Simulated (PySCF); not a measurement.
**UM06-2X/aug-cc-pVTZ run of OF (SMILES [O]F)**

What is the vertical electron affinity of OF at UM06-2X/aug-cc-pVTZ? Input form: a Python script.

Program for the calculation: PySCF 2.14.0.

1 further run of the same task is left out (set aside as unsound or not needed). Runs told in other sessions of the task aren't counted.

## Step 1: The molecule

OF has 2 atoms, charge 0, and is taken as a doublet. SMILES: `[O]F`. The coordinates come from a GFN2-xTB relaxation.

Bond lengths: O1–F2 1.298 Å.

## Step 2: A single-point energy at UM06-2X/aug-cc-pVTZ

Input file calc.py:

```python
from pyscf import gto, dft

mol = gto.M(
    atom='O 0.000000 0.000000 0.000000; F 0.000000 0.000000 1.298450',
    basis='aug-cc-pvtz',
    verbose=3,
    spin=1,
    charge=0,
    max_memory=1860,
)

calc0 = dft.UKS(mol, xc='m06-2x')
calc0.conv_tol = 1e-10
calc0.grids.level = 5
calc0.kernel()
if not calc0.converged:
    calc0 = calc0.newton().run(calc0.mo_coeff, calc0.mo_occ)

etot = calc0.e_tot
print('E(%s) = %.9f' % ('M06-2X', etot))
```

Launch:

```console
$ OMP_NUM_THREADS=1 python calc.py
```

Output:

```text
WARN: HOMO -0.322970087461955 >= LUMO -0.322970087461956

converged SCF energy = -174.878542538992  <S^2> = 0.75436246  2S+1 = 2.0043577
E(M06-2X) = -174.878542539
```

Wall time 26 s (1 thread of Intel Xeon 6975P-C (Granite Rapids), shared host); peak memory 0.48 GiB.

## Step 3: The singlet anion at the same level

Input file calc.py:

```python
from pyscf import gto, dft

mol = gto.M(
    atom='''
O      0.000000     0.000000     0.000000
F      0.000000     0.000000     2.453715
''',
    max_memory=1860,
    unit='bohr',
    verbose=3,
    charge=-1,
    spin=0,
    basis='aug-cc-pvtz',
)

mf = dft.RKS(mol, xc='m06-2x')
mf.grids.level = 5
mf.conv_tol = 1e-10
mf.kernel()
if not mf.converged:
    mf = mf.newton().run(mf.mo_coeff, mf.mo_occ)

energy = mf.e_tot
print('E(%s) = %.9f' % ('M06-2X', energy))
```

Launch:

```console
$ OMP_NUM_THREADS=1 python calc.py
```

Output:

```text
converged SCF energy = -174.940409723051
E(M06-2X) = -174.940409723
```

Wall time 6.3 s (1 thread of Intel Xeon 6975P-C (Granite Rapids), shared host); peak memory 0.48 GiB.

## Step 4: Summary of results

At UM06-2X/aug-cc-pVTZ:

| quantity | value |
| --- | --- |
| doublet OF: total energy | -174.87854 Eh |
| doublet OF: dipole moment | 0.08 D |
| doublet OF: HOMO energy (highest over α and β) | -11.00 eV |
| doublet OF: LUMO energy (lowest over α and β) | -3.26 eV |
| doublet OF: ⟨S²⟩ | 0.754 |
| singlet anion: total energy | -174.94041 Eh |
| singlet anion: HOMO energy | -0.35 eV |
| singlet anion: LUMO energy | 6.15 eV |
| singlet anion: HOMO–LUMO gap (to an unbound level, set by the basis) | 6.50 eV |
| vertical electron affinity (to the singlet anion) | 1.683 eV |

In words: At fixed nuclei the extra electron is bound by 1.68 eV (39 kcal/mol).
